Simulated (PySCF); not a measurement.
# C2H3NO (Nitrosoethylene): levels of theory compared

We compute a comparison of 6 runs (B2PLYP/def2-SVPD, B3LYP/def2-SVPD, PBE/def2-SVPD, revPBE/def2-SVPD, wB97M-V/def2-SVPD, CCSD(T)/def2-SVPD) of C2H3NO (Nitrosoethylene). 

The results are computed with PySCF 2.14.0.

2 further runs of the same task are left out: 2 set aside as unsound or not needed.

### Step 1. Starting point

C2H3NO has 7 atoms, charge 0, and is taken as a singlet. SMILES: `C=CN=O`. The C1–H5 distance was set to 1.615 Å, away from the relaxed value. At this shape a bond of the SMILES string is far longer than usual.

Bond lengths: C1–C2 1.333 Å, C2–N3 1.394 Å, N3–O4 1.223 Å, C1–H6 1.077 Å, C2–H7 1.089 Å. Angles: C1–C2–N3 117.8°, C2–N3–O4 116.8°, C1–C2–H7 123.3°, N3–C2–H7 119.0°, C2–C1–H6 120.0°. A long bond or contact: C1–H5 1.615 Å.

### Step 2. The energy at B2PLYP/def2-SVPD (run 1)

input.py

```python
from pyscf import gto, dft, mp

mol = gto.M(
    atom='''
C      0.297369     0.953459    -1.126607
C     -0.035204    -1.142152     0.231388
N      0.390022    -3.455026    -0.957023
O      0.078255    -5.354484     0.320639
H     -0.132678     3.736215     0.048982
H      0.878025     0.824297    -3.073573
H     -0.615671    -1.128093     2.204904
''',
    unit='bohr',
    max_memory=1860,
    basis='def2-svpd',
    verbose=4,
)

mf = dft.RKS(mol)
mf.xc = '0.53*HF + 0.47*B88, 0.73*LYP'
mf.grids.level = 5
mf.conv_tol = 1e-10
mf.kernel()
if not mf.converged:
    mf = mf.newton().run(mf.mo_coeff, mf.mo_occ)

pt = mp.MP2(mf, frozen=4).run()
energy = mf.e_tot + 0.27 * pt.e_corr
print('PT2 part  %.8f' % (0.27 * pt.e_corr))
print('Final energy', energy)
```

On the command line:

```console
$ OMP_NUM_THREADS=1 python input.py
```

What it wrote:

```text
PySCF version 2.14.0

[... 81 lines left out ...]
converged SCF energy = -207.244375026474
[... 1 line left out ...]
******** <class 'pyscf.mp.mp2.RMP2'> ********
nocc = 11, nmo = 103
frozen orbitals 4
E(RMP2) = -208.050896358485  E_corr = -0.806521332010781
E(SCS-RMP2) = -208.034341541021  E_corr = -0.789966514546294
E_corr(same-spin) = -0.205222019846127
E_corr(oppo-spin) = -0.601299312164654
PT2 part  -0.21776076
Final energy -207.46213578611733
```

It took 23 s on 1 thread of Arm Neoverse V1, shared host; peak memory 0.57 GiB.

### Step 3. The energy at B3LYP/def2-SVPD (run 2)

geometry.xyz

```xyz
7
C2H3NO
C      0.157361     0.504549    -0.596175
C     -0.018629    -0.604401     0.122445
N      0.206391    -1.828321    -0.506435
O      0.041411    -2.833471     0.169675
H     -0.070210     1.977120     0.025920
H      0.464631     0.436199    -1.626465
H     -0.325799    -0.596961     1.166785
```

job.py

```python
from pyscf import gto, dft

mol = gto.M(
    atom='geometry.xyz',
    verbose=4,
    basis='def2-svpd',
    max_memory=1860,
    charge=0,
)

ks = dft.RKS(mol)
ks.xc = 'b3lyp'
ks.grids.level = 5
ks.conv_tol = 1e-10
ks.kernel()
if not ks.converged:
    ks = ks.newton().run(ks.mo_coeff, ks.mo_occ)

energy = ks.e_tot
print('Final energy', energy)
```

On the command line:

```console
$ OMP_NUM_THREADS=1 python job.py
```

What it wrote:

```text
PySCF version 2.14.0

[... 79 lines left out ...]
converged SCF energy = -207.662325509697
Final energy -207.66232550969664
```

It took 22 s on 1 thread of Arm Neoverse V1, shared host; peak memory 0.57 GiB.

Runs 3 to 5 aren't shown in full; the table further down has their settings and results.

### Step 4. The energy at CCSD(T)/def2-SVPD (run 6)

input.py

```python
from pyscf import gto, scf, cc

system = gto.Mole()
system.atom = '''
C      0.157361     0.504549    -0.596175
C     -0.018629    -0.604401     0.122445
N      0.206391    -1.828321    -0.506435
O      0.041411    -2.833471     0.169675
H     -0.070210     1.977120     0.025920
H      0.464631     0.436199    -1.626465
H     -0.325799    -0.596961     1.166785
'''
system.basis = 'def2-svpd'
system.max_memory = 1860
system.verbose = 4
system.build()

mf = scf.RHF(system)
mf.conv_tol = 1e-10
mf.kernel()
if not mf.converged:
    mf = mf.newton().run(mf.mo_coeff, mf.mo_occ)

mycc = cc.CCSD(mf, frozen=4)
mycc.kernel()
e_t = mycc.ccsd_t()
e_final = mycc.e_tot + e_t
print('Final energy', e_final)
```

On the command line:

```console
$ OMP_NUM_THREADS=1 python input.py
```

What it wrote:

```text
PySCF version 2.14.0

[... 69 lines left out ...]
converged SCF energy = -206.434684347348
[... 12 lines left out ...]
Init t2, MP2 energy = -207.076176471283  E_corr(MP2) -0.641492123934861
[... 14 lines left out ...]
CCSD converged
[... 2 lines left out ...]
Final energy -207.1343713429007
```

Wall time 79 s (1 thread of Arm Neoverse V1, shared host); peak memory 0.79 GiB.

### Step 5. Overview of the runs

```tsv
run	level	frozen core orbitals	nlc grid	energy (Eh)	dipole moment (D) of the reference	HOMO energy (eV)	LUMO energy (eV)	wall time
1	B2PLYP/def2-SVPD	4	–	-207.462136	3.43	-8.54	-1.55	23 s
2	B3LYP/def2-SVPD	–	–	-207.662326	3.41	-6.56	-3.39	22 s
3	PBE/def2-SVPD	–	–	-207.432918	3.33	-5.06	-4.21	23 s
4	revPBE/def2-SVPD	–	–	-207.618412	3.25	-5.01	-4.13	23 s
5	wB97M-V/def2-SVPD	–	1	-207.578624	3.32	-9.37	-0.86	100 s
6	CCSD(T)/def2-SVPD	4	–	-207.134371	3.46	-11.35	1.12	79 s
```

### Step 6. Summary of results

```
                                          quantity          value
                               run 6: total energy  -207.13437 Eh
       run 6: dipole moment (Hartree–Fock density)         3.46 D
        run 6: HOMO energy (Hartree–Fock orbitals)      -11.35 eV
        run 6: LUMO energy (Hartree–Fock orbitals)        1.12 eV
      run 6: HOMO–LUMO gap (Hartree–Fock orbitals)       12.47 eV
run 6: correlation energy (4 core orbitals frozen)     -699.7 mEh
                             run 6: (T) correction     -30.26 mEh
                              run 6: T1 diagnostic          0.018
```

In words: Over runs 1, 2, 3, 4, 5 the dipole moment (its size) runs from 3.25 D (revPBE/def2-SVPD) to 3.43 D (B2PLYP/def2-SVPD). A double hybrid's value is that of its SCF part. Over runs 1, 2, 3, 4, 5 the HOMO–LUMO gap runs from 0.85 eV (PBE/def2-SVPD) to 8.51 eV (wB97M-V/def2-SVPD). Totals of different functionals can't be ranked against each other. All runs together took 4.5 min, the longest 100 s.
